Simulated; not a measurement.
# Worked example: correlation energy of HBe–BeH, singlet

Geometry: a point of a breathe scan, not a stationary point.

```xyz
4

Be    0.0000    0.0000    1.6012
Be    0.0000    0.0000   -1.6012
H     0.0000    0.0000    3.6508
H     0.0000    0.0000   -3.6508
```

Basis cc-pVDZ. Only valence electrons are correlated (noble-gas cores frozen), which leaves 6 electrons in 36 orbitals. Prefix R: restricted or restricted open-shell reference.

Full CI is exact within this basis and frozen core; it isn't the basis-set limit.

Runs differ by some tens of microhartree through their thresholds, so steps under 0.03 kcal/mol mean nothing.

| level | total energy (hartree) |
| --- | --- |
| RHF | -30.189936 |
| RMP2 | -30.274595 |
| RCCSD | -30.312257 |
| RCCSD(T) | -30.316353 |
| RCCSDT | -30.318396 |
| RCCSDT(Q) | -30.318623 |
| full CI | -30.318699 |

Q: What is the correlation energy at full CI, and what share of it do RMP2 and RCCSDT(Q) recover?

A: E(corr) = -30.318699 − (-30.189936) = -0.128763 hartree = -3.504 eV. RMP2: -0.084659 / -0.128763 = 65.75 %. RCCSDT(Q): -0.128687 / -0.128763 = 99.94 %.

Q: By how many kcal/mol does RCCSD(T) miss full CI (1 hartree = 627.509 kcal/mol), and which steps make up the rest?

A: -30.316353 − (-30.318699) = 0.002346 hartree = 1.47 kcal/mol. Steps: RCCSDT − RCCSD(T) = -1.28, RCCSDT(Q) − RCCSDT = -0.14, full CI − RCCSDT(Q) = -0.05 kcal/mol. With more than one leading determinant such errors change with state and geometry, and needn't cancel in differences.

Run times: 23 timed runs behind this (inputs of 4 atoms) took 0.12 to 27 s of wall time each (median 0.81 s), on one thread of AMD EPYC 9R45. For example: CCSD(T)/cc-pVDZ (2 runs), 0.36 to 1.2 s each; CCSDT(Q)/cc-pVDZ (2 runs), 1 to 4.5 s each. Launch command: `dft run in.yaml --threads 1 --pin off --events-out ev --progress --plain --max-ram 2393MiB`. The times give a sense of scale, and aren't a controlled comparison. The hosts were shared with other jobs. The program was a development build.
